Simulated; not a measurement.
Input for the program: R-CCSD(T)/aug-cc-pVDZ on CH2F2 (SMILES FCF) with ghost functions, monomers drawn apart or pushed together.

Input:
```yaml
crystal:
  periodic: [false, false, false]
  atoms:
    - {symbol: F, position_ang: [0.70278965, -0.68678443, 3.52931209]}
    - {symbol: C, position_ang: [0.30634513, 0.45803913, 2.91035086]}
    - {symbol: F, position_ang: [-0.94594462, 0.24445587, 2.38550052]}
    - {symbol: H, position_ang: [0.98411796, 0.67510182, 2.08625527]}
    - {symbol: H, position_ang: [0.22865430, 1.25222411, 3.65332845]}
basis:
  gaussian:
    orbitals: aug-cc-pVDZ
    ghost_atoms:
      - {symbol: O, position_ang: [0.24599637, 0.28892396, -0.05210332]}
      - {symbol: H, position_ang: [0.38210262, -0.47114322, -0.62652152]}
      - {symbol: H, position_ang: [-0.54111725, 0.08411645, 0.46665587]}
magnetization: {spin_polarized: false}
correlation: {method: ccsd_t, electrons: outside_noble_gas}
scf: {lower_state_search: off}
```

The log:

```
WARN dft: RAYON_NUM_THREADS=1 ignored (pool sized by the plan → 1); use --threads N
Functional definition: HF
these checks for a lower state are left out or cut short: stability, starts, cluster_reference, orbital_swaps, neighbouring_geometries, increment
integrals: 0.24 GiB planned
1120 factors; integrals over basis functions are off by at most 1.0e-3 eV
mean field: 0.26 GiB planned
mean field evaluation 1: about -6472.9144 eV, gradient 2.8e1 eV
mean field evaluation 2: about -6472.9153 eV, gradient 2.8e1 eV
mean field evaluation 4: about -6474.4258 eV, gradient 2.4e0 eV
mean field evaluation 8: about -6474.4453 eV, gradient 8.1e-5 eV
mean field -6474.44531704 eV, -237.9314768647 hartree, gradient 8.4e-7 eV, S^2 0.000000; 0 other end points of the search recorded, 0 dependent functions left out
3 core orbitals not correlated
reference -6474.44531704 eV, -237.9314768647 hartree; 10, 10 occupied and 115, 115 virtual orbitals, 1120 factors
second order -15.07848536 eV of doubles, -0.00000000 eV of singles
coupled cluster: 0.82 GiB planned
cycle   1  -15.09868773 eV  change   -2.0e-2 eV  update   9.0e-2
cycle   2  -15.44313136 eV  change   -3.4e-1 eV  update   2.4e-2
cycle   3  -15.52919843 eV  change   -8.6e-2 eV  update   1.2e-2
cycle   4  -15.52372365 eV  change    5.5e-3 eV  update   2.3e-3
cycle   5  -15.52212718 eV  change    1.6e-3 eV  update   1.1e-3
cycle   6  -15.52279106 eV  change   -6.6e-4 eV  update   3.5e-4
cycle   7  -15.52276779 eV  change    2.3e-5 eV  update   1.2e-4
cycle   8  -15.52268472 eV  change    8.3e-5 eV  update   3.9e-5
cycle   9  -15.52268681 eV  change   -2.1e-6 eV  update   1.2e-5
perturbative correction -0.39849093 eV, -0.0146442717 hartree
Total energy: -6490.36649479 eV, -238.5165693550 hartree
Checks for a lower state left out: stability, starts, cluster_reference, orbital_swaps, neighbouring_geometries, increment
```

The calculation finished and met its thresholds.

Cost: about 8 core-seconds (a rough figure).
